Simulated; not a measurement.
C4H9NO, SMILES CC(C)C(N)=O, a single point in a Gaussian basis

Program: an electronic-structure code, Python API.

Contents of `c4h9no.xyz`:
```text
15

C    -0.43110    1.38840   -0.15720
C    -0.05450   -0.06660   -0.42780
C    -1.29930   -0.88290   -0.76880
C     0.67810   -0.66550    0.76640
N     1.87710   -0.08350    1.06110
O     0.26460   -1.60300    1.43830
H    -1.06120    1.47390    0.73520
H     0.45750    2.00670    0.00800
H    -0.97820    1.81450   -1.00460
H     0.62720   -0.10730   -1.28660
H    -1.79770   -0.48160   -1.65740
H    -2.01940   -0.87770    0.05710
H    -1.03700   -1.92680   -0.97290
H     2.42100   -0.51490    1.79750
H     2.35280    0.52650    0.41170
```

`run_energy.py`
```python
from dataclasses import dataclass

import dft


@dataclass(frozen=True)
class RunConfig:
    basis: str = "def2-SVPD"
    functional: str = "r2SCAN"


settings = RunConfig()

geometry = dft.Crystal.molecule_from_extxyz("c4h9no.xyz")

base = geometry.calculation().basis(gaussian=settings.basis).functional(settings.functional)
res = base.run()
summary = res.report

print("reference energy %16.6f eV" % summary["reference_energy_ev"])
print("total energy     %16.6f eV" % summary["free_energy_ev"])
print("occupied orbitals outside the frozen core (up, down):", summary["n_occupied"], " frozen:", summary["n_frozen"], " virtual:", summary["n_virtual"])

state = summary["mean_field"]["state"]
print(f"mean field: {state['energy']['hartree']:.7f} Ha, <S^2> = {abs(state['spin_squared']):.4f}, stability: {state.get('stability', {}).get('kind')}")
```

```console
$ python run_energy.py
reference energy     -7822.852909 eV
total energy         -7822.852909 eV
occupied orbitals outside the frozen core (up, down): [24, 24]  frozen: 0  virtual: [171, 171]
mean field: -287.4845419 Ha, <S^2> = 0.0000, stability: minimum
```

Caveats:
- These settings explore the input space; basis and method may be short of convergence.
- The geometry is a force-field or estimated start, not a minimum of this method, and the basis set is short of its limit.
- Hardware and time: 15 s on 1 thread of Arm Neoverse V1 (shared host), peak memory 0.33 GiB.

(Lines on the test bed's own set-up are left out of the output.)
